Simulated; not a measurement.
FLi, triplet, at the geometry of the source list (a higher spin typed on purpose: for a closed-shell molecule this is an excited state); the program with R2SCAN/cc-pVDZ.

Here is a job for the program.
Input:
```yaml
crystal:
  periodic: [false, false, false]
  atoms:
    - {symbol: Li, position_ang: [-0.40640000, -0.33510000, -0.54900000]}
    - {symbol: F, position_ang: [0.40640000, 0.33510000, 0.54900000]}
basis:
  gaussian:
    orbitals: cc-pVDZ
hamiltonian:
  xc: r2scan
magnetization: {spin_polarized: true, initial_magnetization: 2}
accuracy: high
```

Question: Predict the main parts of the log of this run.

Answer: 
```
Functional definition: r2SCAN
496 factors; integrals over basis functions are off by at most 2.7e-9 eV
mean field evaluation 1: about -2915.1878 eV, gradient 5.4e0 eV
mean field evaluation 2: about -2915.2839 eV, gradient 7.9e-1 eV
mean field evaluation 4: about -2915.2868 eV, gradient 1.2e-1 eV
mean field evaluation 8: about -2915.2863 eV, gradient 1.6e-3 eV
mean field evaluation 16: about -2915.2863 eV, gradient 1.3e-7 eV
mean field -2915.28626164 eV, -107.1347940634 hartree, gradient 1.1e-8 eV, S^2 2.001497; 1 other end points of the search recorded, 0 dependent functions left out
reference -2915.28628067 eV, -107.1347947626 hartree; 7, 5 occupied and 21, 23 virtual orbitals, 496 factors
Total energy: -2915.28628067 eV, -107.1347947626 hartree
```
